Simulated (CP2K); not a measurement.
# C3H6F2 (1,3-difluoropropane): MP2/cc-pVDZ, part 2 of 2

CP2K 2026.2. The steps go on from the part before.

**3. The distorted shape, same level**

molecule.xyz reads:

```xyz
11

F     -2.015456     1.627666    -0.003818
C     -0.766356     1.195666     0.403882
C     -0.375000    -0.298800    -0.387800
C      0.967500    -0.838200     0.034700
F      1.975600     0.040200    -0.331200
H     -0.795556     1.070266     1.491882
H     -0.043056     1.976766     0.157382
H     -0.388200    -0.154300    -1.471600
H     -1.138100    -1.046200    -0.147100
H      1.026200    -0.968100     1.120800
H      1.173400    -1.798000    -0.445900
```

calc.inp reads:

```
&GLOBAL
  PROJECT calc
  RUN_TYPE ENERGY
  PRINT_LEVEL MEDIUM
&END GLOBAL
&FORCE_EVAL
  METHOD QUICKSTEP
  &DFT
    BASIS_SET_FILE_NAME ./cc_pvdz.basis
    POTENTIAL_FILE_NAME POTENTIAL
    &QS
      METHOD GAPW
      EPS_DEFAULT 1.0E-10
    &END QS
    &MGRID
      CUTOFF 280
      REL_CUTOFF 50
      NGRIDS 4
    &END MGRID
    &POISSON
      PERIODIC NONE
      POISSON_SOLVER MULTIPOLE
    &END POISSON
    &SCF
      SCF_GUESS ATOMIC
      EPS_SCF 1.0E-07
      MAX_SCF 150
      ADDED_MOS 3
      &DIAGONALIZATION
        ALGORITHM STANDARD
      &END DIAGONALIZATION
      &MIXING
        METHOD DIRECT_P_MIXING
        ALPHA 0.4
      &END MIXING
    &END SCF
    &XC
      &XC_FUNCTIONAL NONE
      &END XC_FUNCTIONAL
      &HF
        FRACTION 1
        &SCREENING
          EPS_SCHWARZ 1.0E-10
        &END SCREENING
        &MEMORY
          MAX_MEMORY 1050
        &END MEMORY
      &END HF
      &WF_CORRELATION
        &MP2
          METHOD DIRECT_CANONICAL
        &END MP2
        MEMORY 900
      &END WF_CORRELATION
    &END XC
    &PRINT
      &MOMENTS
        PERIODIC F
        REFERENCE COM
        MAX_MOMENT 1
      &END MOMENTS
      &MO ON
        ENERGIES T
        OCCUPATION_NUMBERS T
        NDIGITS 6
        &EACH
          QS_SCF 0
        &END EACH
        ADD_LAST NUMERIC
      &END MO
      &LOWDIN ON
      &END LOWDIN
      &HIRSHFELD OFF
      &END HIRSHFELD
    &END PRINT
  &END DFT
  &SUBSYS
    &CELL
      ABC 11 10.8 10
      PERIODIC NONE
    &END CELL
    &TOPOLOGY
      COORD_FILE_NAME molecule.xyz
      COORD_FILE_FORMAT XYZ
      &CENTER_COORDINATES
      &END CENTER_COORDINATES
    &END TOPOLOGY
    &KIND F
      BASIS_SET cc-pVDZ
      POTENTIAL ALL
      LEBEDEV_GRID 194
      RADIAL_GRID 100
    &END KIND
    &KIND C
      BASIS_SET cc-pVDZ
      POTENTIAL ALL
      LEBEDEV_GRID 194
      RADIAL_GRID 100
    &END KIND
    &KIND H
      BASIS_SET cc-pVDZ
      POTENTIAL ALL
      LEBEDEV_GRID 194
      RADIAL_GRID 100
    &END KIND
  &END SUBSYS
&END FORCE_EVAL
```

Run with:

```
$ OMP_NUM_THREADS=1 cp2k.psmp -i calc.inp -o calc.out
```

What it wrote:

```text
CP2K| version string:                                       CP2K version 2026.2
 CP2K| Input file name                                                  calc.inp

 GLOBAL| Basis set file name                                     ./cc_pvdz.basis
 GLOBAL| Potential file name                                           POTENTIAL
 GLOBAL| Coordinate file name                                       molecule.xyz
 GLOBAL| Method name                                                        CP2K
 GLOBAL| Project name                                                       calc
 GLOBAL| Run type                                                         ENERGY
 GLOBAL| FFT library                                                       FFTW3
 GLOBAL| Diagonalization library                                       ScaLAPACK
 GLOBAL| Global print level                                               MEDIUM
 GLOBAL| Total number of message passing processes                             1
 GLOBAL| Number of threads for this process                                    1
 GLOBAL| CPU model name                     Intel(R) Xeon(R) Processor @ 2.50GHz

 CELL| Volume [angstrom^3]:                                          1188.000000
 CELL| Vector a [angstrom]:      11.000     0.000     0.000   |a| =    11.000000
 CELL| Vector b [angstrom]:       0.000    10.800     0.000   |b| =    10.800000
 CELL| Vector c [angstrom]:       0.000     0.000    10.000   |c| =    10.000000
 CELL| Angle (b,c), alpha [degree]:                                    90.000000
 CELL| Angle (a,c), beta  [degree]:                                    90.000000
 CELL| Angle (a,b), gamma [degree]:                                    90.000000
 CELL| Numerically orthorhombic:                                             YES
 CELL| Periodicity                                                          NONE

 GENERATE|  Preliminary Number of Bonds generated:                             0
 GENERATE|  Achieved consistency in connectivity generation.

 PW_GRID| Information for grid number                                          1
 PW_GRID| Cutoff [a.u.]                                                     26.3
 PW_GRID| spherical cutoff:                                                   NO
 PW_GRID|   Bounds   1              0      49                Points:          50
 PW_GRID|   Bounds   2              0      49                Points:          50
 PW_GRID|   Bounds   3              0      49                Points:          50
 PW_GRID| Volume element (a.u.^3)  0.6414E-01     Volume (a.u.^3)      8017.0215
 PW_GRID| Grid span                                                    HALFSPACE

 DFT| Spin restricted Kohn-Sham (RKS) calculation                            RKS
 DFT| Multiplicity                                                             1
 DFT| Number of spin states                                                    1
 DFT| Charge                                                                   0
 DFT| Self-interaction correction (SIC)                                       NO
 DFT| Cutoffs: density                                              1.000000E-10
 DFT|          gradient                                             1.000000E-10
 DFT|          tau                                                  1.000000E-10
 DFT|          cutoff_smoothing_range                               0.000000E+00
 DFT| XC density smoothing                                                  NONE
 DFT| XC derivatives                                                          PW

 FUNCTIONAL| NO EXCHANGE-CORRELATION FUNCTIONAL USED.

 QS| Method:                                                                GAPW
 QS| Density plane wave grid type                        NON-SPHERICAL FULLSPACE
 QS| Number of grid levels:                                                    4
 QS| Density cutoff [a.u.]:                                                140.0
 QS| Multi grid cutoff [a.u.]: 1) grid level                               140.0
 QS|                           2) grid level                                46.7
 QS|                           3) grid level                                15.6
 QS|                           4) grid level                                 5.2
 QS| Grid level progression factor:                                          3.0
 QS| Relative density cutoff [a.u.]:                                        25.0
 QS| Interaction thresholds: eps_pgf_orb:                                1.0E-05
 QS|                         eps_filter_matrix:                          0.0E+00
 QS|                         eps_core_charge:                            1.0E-12
 QS|                         eps_rho_gspace:                             1.0E-10
 QS|                         eps_rho_rspace:                             1.0E-10
 QS|                         eps_gvg_rspace:                             1.0E-05
 QS|                         eps_ppl:                                    1.0E-02
 QS|                         eps_ppnl:                                   1.0E-07
 QS| GAPW|      One center basis from orbital basis primitives
 QS| GAPW|                   eps_fit:                                    1.0E-04
 QS| GAPW|                   eps_iso:                                    1.0E-12
 QS| GAPW|                   eps_svd:                                    1.0E-08
 QS| GAPW|                   eps_cpc:                                    1.0E-10
 QS| GAPW|   atom-r-grid: quadrature:                                     GC_LOG
 QS| GAPW|      atom-s-grid:  max l :                                          4
 QS| GAPW|      max_l_rho0 :                                                   2

 ATOMIC KIND INFORMATION
[... 189 lines left out ...]
  Step     Update method      Time    Convergence         Total energy    Change
[... 1 line left out ...]
  Decoupling Energy:                                               0.0000006994
[... 2 lines left out ...]
  Decoupling Energy:                                              -0.0000086247
[... 1 line left out ...]
  Decoupling Energy:                                              -0.0000197335
[... 1 line left out ...]
  Decoupling Energy:                                              -0.0000288494
[... 1 line left out ...]
  Decoupling Energy:                                              -0.0000351757
[... 1 line left out ...]
  Decoupling Energy:                                              -0.0000392797
[... 1 line left out ...]
  Decoupling Energy:                                              -0.0000418552
[... 1 line left out ...]
  Decoupling Energy:                                              -0.0000434373
[... 1 line left out ...]
  Decoupling Energy:                                              -0.0000455885
[... 1 line left out ...]
  Decoupling Energy:                                              -0.0000455016
[... 1 line left out ...]
  Decoupling Energy:                                              -0.0000453457
[... 1 line left out ...]
  Decoupling Energy:                                              -0.0000453488
[... 1 line left out ...]
  Decoupling Energy:                                              -0.0000453383
[... 1 line left out ...]
  Decoupling Energy:                                              -0.0000453307
[... 1 line left out ...]
  Decoupling Energy:                                              -0.0000453282
[... 1 line left out ...]
  Decoupling Energy:                                              -0.0000453278
[... 1 line left out ...]
  Decoupling Energy:                                              -0.0000453278
[... 1 line left out ...]
  Decoupling Energy:                                              -0.0000453278
[... 2 lines left out ...]
  *** SCF run converged in    18 steps ***

  Electronic density on regular grids:        -30.2209968097       11.7790031903
  Core density on regular grids:               42.0000000000        0.0000000000
  Hard and soft densities (Lebedev):          -65.5483192870      -53.7692830244
  Total Rho_soft + Rho1_hard - Rho1_soft      -42.0000330723
  Total charge density (r-space):              -0.0000330723
  Total Rho_soft + Rho0_soft (g-space):        -0.0000331765

  Overlap energy of the core charge distribution:               0.00000483421847
  Self energy of the core charge distribution:               -304.92786297996633
  Core Hamiltonian energy:                                    -28.57815209687889
  Hartree energy:                                              78.83152175113094
  Exchange-correlation energy:                                  0.00000000000000
  Hartree-Fock Exchange energy:                               -37.85010351079737

  GAPW| Exc from hard and soft atomic rho1:                     0.00000000000000
  GAPW| local Eh = 1 center integrals:                        -23.43593425660685

  Total energy:                                              -315.96052625890007

 MO| EIGENVALUES AND OCCUPATION NUMBERS
 MO|
 MO|  Index      Eigenvalue [a.u.]        Eigenvalue [eV]             Occupation
 MO|      1             -26.278440            -715.072716               2.000000
 MO|      2             -26.277047            -715.034801               2.000000
 MO|      3             -11.330674            -308.323314               2.000000
[... 20 lines of this table left out ...]
 MO|     24               0.219840               5.982161               0.000000
 MO| Sum:                                                              42.000000
 MO| E(Fermi):           -0.455497 a.u.        -12.394714 eV
 MO| Band gap:            0.630893 a.u.         17.167468 eV

 !-----------------------------------------------------------------------------!
                     Mulliken Population Analysis

 #  Atom  Element  Kind  Atomic population                           Net charge
       1     F        1          9.347992                             -0.347992
       2     C        2          5.713750                              0.286250
       3     C        2          6.171696                             -0.171696
[... 7 lines of this table left out ...]
      11     H        3          0.962199                              0.037801
 # Total charge                             42.000000                  0.000000

 !-----------------------------------------------------------------------------!

 LOWDIN POPULATION ANALYSIS

 #  Atom  Element  Kind  Atomic population                           Net charge
       1     F        1          9.243940                             -0.243940
       2     C        2          6.035989                             -0.035989
       3     C        2          6.295348                             -0.295348
[... 7 lines of this table left out ...]
      11     H        3          0.850451                              0.149549
 # Total charge                             42.000000                  0.000000

 ELECTRIC/MAGNETIC MOMENTS
  Reference Point [Bohr]             10.36007303     10.77814332      9.31043800
  Charges
    Electronic=    -42.00000000    Core=    42.00000000    Total=     0.00000000
  Dipoles are based on the traditional operator.
  Dipole moment [Debye]
    X=  0.2449764E+00 Y= -0.1920993E+01 Z=  0.9661173E+00  Total=      2.1641648

 MP2 section
 -----------

  Used number of processes per group:                                          1
  Maximum allowed memory usage per MPI process:                       900.00 MiB
  Available memory per MPI process for MP2:                           741.00 MiB

  Canonical Direct Methods:
  Maximum used batch size:                                                    21
  Number of integral recomputations:                                           1

  Total MP2 Time=                                                      26.381761
  MP2 Coulomb Energy =                                         -0.60522420100002
  MP2 Exchange Energy =                                         0.40469595532908
  MP2 Energy SO component (singlet) =                          -0.60522420100002
  MP2 Energy SS component (triplet) =                          -0.20052824567094
  Scaling factor SO                 =                           1.00000000000000
  Scaling factor SS                 =                           1.00000000000000
  Second order perturbation energy  =                          -0.80575244667096

 ENERGY| Total FORCE_EVAL ( QS ) energy [hartree]           -316.766278705571040

 MEMORY| Estimated peak process memory [MiB]                                 742

 -------------------------------------------------------------------------------
 ----                             MULTIGRID INFO                            ----
 -------------------------------------------------------------------------------
 count for grid        1:          24611          cutoff [a.u.]          140.00
 count for grid        2:           2641          cutoff [a.u.]           46.67
 count for grid        3:            847          cutoff [a.u.]           15.56
 count for grid        4:             28          cutoff [a.u.]            5.19
 total gridlevel count  :          28127

 -------------------------------------------------------------------------------
 -                                                                             -
 -                                T I M I N G                                  -
 -                                                                             -
 -------------------------------------------------------------------------------
 SUBROUTINE                       CALLS  ASD         SELF TIME        TOTAL TIME
                                MAXIMUM       AVERAGE  MAXIMUM  AVERAGE  MAXIMUM
 CP2K                                 1  1.0    0.037    0.037   76.469   76.469
 qs_energies                          1  2.0    0.000    0.000   75.520   75.520
 scf_env_do_scf                       1  3.0    0.000    0.000   48.255   48.255
 scf_env_do_scf_inner_loop           18  4.0    0.003    0.003   48.255   48.255
 qs_ks_update_qs_env                 18  5.0    0.001    0.001   38.142   38.142
 rebuild_ks_matrix                   18  6.0    0.000    0.000   38.139   38.139
 qs_ks_build_kohn_sham_matrix        18  7.0    0.009    0.009   38.139   38.139
 mp2_main                             1  3.0    0.001    0.001   26.391   26.391
 mp2_direct_energy                    1  4.0    0.000    0.000   26.382   26.382
 mp2_canonical_direct_single_ba       1  5.0   25.127   25.127   26.381   26.381
 hfx_ks_matrix                       18  8.0    0.001    0.001   20.424   20.424
 integrate_four_center               18  9.0    0.011    0.011   20.420   20.420
 fft_wrap_pw1pw2                    203  9.3    0.009    0.009   18.537   18.537
 integrate_four_center_main          18 10.0    0.004    0.004   18.510   18.510
 integrate_four_center_bin           18 11.0   18.506   18.506   18.506   18.506
 -------------------------------------------------------------------------------

 -------------------------------------------------------------------------------
```

Wall time 78 s (1 thread of Intel Xeon at 2.50GHz (Skylake/Cascade Lake), shared host); peak memory 0.72 GiB.

**4. Results**

This closing draws on all 2 parts.

Level: MP2/cc-pVDZ.

| quantity | value |
| --- | --- |
| first shape: total energy | -316.78485 Eh |
| first shape: dipole moment (of the density that the program reports) | 2.20 D |
| first shape: HOMO energy (Hartree–Fock orbitals) | -13.33 eV |
| first shape: LUMO energy (Hartree–Fock orbitals) | 4.79 eV |
| first shape: HOMO–LUMO gap (Hartree–Fock orbitals) | 18.12 eV |
| first shape: correlation energy | -803.8 mEh |
| distorted shape: total energy | -316.76628 Eh |
| distorted shape: dipole moment (of the density that the program reports) | 2.16 D |
| distorted shape: HOMO energy (Hartree–Fock orbitals) | -12.39 eV |
| distorted shape: LUMO energy (Hartree–Fock orbitals) | 4.77 eV |
| distorted shape: HOMO–LUMO gap (Hartree–Fock orbitals) | 17.17 eV |
| distorted shape: correlation energy | -805.8 mEh |
| energy change with the C2–C3 bond stretched from 1.509 to 1.736 Å | 0.505 eV |

With the C2–C3 bond stretched from 1.509 to 1.736 Å the energy rises by 0.51 eV (48.8 kJ/mol). The first shape isn't relaxed at this level, so the change isn't measured from a minimum.
